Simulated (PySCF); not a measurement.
PySCF input (BP86/def2-TZVPD):

```python
from pyscf import gto, scf, dft

mol = gto.M(
    atom='''
    Be    0.00000000    0.00000000    0.00000000
    ''',
    basis='def2-tzvpd',
    charge=0,
    spin=0,
    verbose=4,
)

mf = dft.RKS(mol, xc='bp86').density_fit(auxbasis='def2-universal-jkfit')
mf.grids.level = 3
mf.conv_tol = 1e-9
mf.max_cycle = 100
mf.max_memory = 1500
mf.kernel()
if not mf.converged:
    mf = mf.newton()
    mf.kernel(mf.make_rdm1())
mf.analyze()
```

End of the output:

```
Extra cycle  E= -14.6580139129945  delta_E= -5.24e-12  |g|= 1.07e-06  |ddm|= 1.43e-05
converged SCF energy = -14.6580139129945
**** SCF Summaries ****
Total Energy =                         -14.658013912994477
Nuclear Repulsion Energy =               0.000000000000000
One-electron Energy =                  -19.086800113695475
Two-electron Energy =                    4.428786200700999
Two-electron Coulomb Energy =            7.183025250304754
DFT Exchange-Correlation Energy =       -2.754239049603755
HOMO-LUMO gap [eV] =                     3.621908070277451
**** MO energy ****
MO #1   energy= -3.90614537831768  occ= 2
MO #2   energy= -0.209487114035769 occ= 2
MO #3   energy= -0.0763844463651334 occ= 0
MO #4   energy= -0.0763844463651242 occ= 0
MO #5   energy= -0.0763844463651186 occ= 0
MO #6   energy= 0.0322382895927138 occ= 0
MO #7   energy= 0.0467755017663638 occ= 0
MO #8   energy= 0.0467755017663641 occ= 0
MO #9   energy= 0.046775501766374  occ= 0
MO #10  energy= 0.261390947023352  occ= 0
MO #11  energy= 0.261390947023364  occ= 0
MO #12  energy= 0.261390947023371  occ= 0
MO #13  energy= 0.322389453200726  occ= 0
MO #14  energy= 0.322389453200731  occ= 0
MO #15  energy= 0.322389453200732  occ= 0
MO #16  energy= 0.322389453200734  occ= 0
MO #17  energy= 0.32238945320074   occ= 0
MO #18  energy= 0.342810213270361  occ= 0
MO #19  energy= 5.06092876914798   occ= 0
MO #20  energy= 5.06092876914799   occ= 0
MO #21  energy= 5.060928769148     occ= 0
MO #22  energy= 6.9152838489448    occ= 0
 ** Mulliken pop on meta-lowdin orthogonal AOs  **
 ** Mulliken pop  **
pop of  0 Be 1s           1.99985
pop of  0 Be 2s           1.99777
pop of  0 Be 3s           0.00198
pop of  0 Be 4s           0.00027
pop of  0 Be 5s           0.00013
pop of  0 Be 2px          0.00000
pop of  0 Be 2py          0.00000
pop of  0 Be 2pz          0.00000
pop of  0 Be 3px          0.00000
pop of  0 Be 3py          0.00000
pop of  0 Be 3pz          0.00000
pop of  0 Be 4px          0.00000
pop of  0 Be 4py          0.00000
pop of  0 Be 4pz          0.00000
pop of  0 Be 5px          0.00000
pop of  0 Be 5py          0.00000
pop of  0 Be 5pz          0.00000
pop of  0 Be 3dxy         0.00000
pop of  0 Be 3dyz         0.00000
pop of  0 Be 3dz^2        0.00000
pop of  0 Be 3dxz         0.00000
pop of  0 Be 3dx2-y2      0.00000
 ** Mulliken atomic charges  **
charge of    0Be =     -0.00000
Dipole moment(X, Y, Z, Debye): -0.00000, -0.00000,  0.00000
```
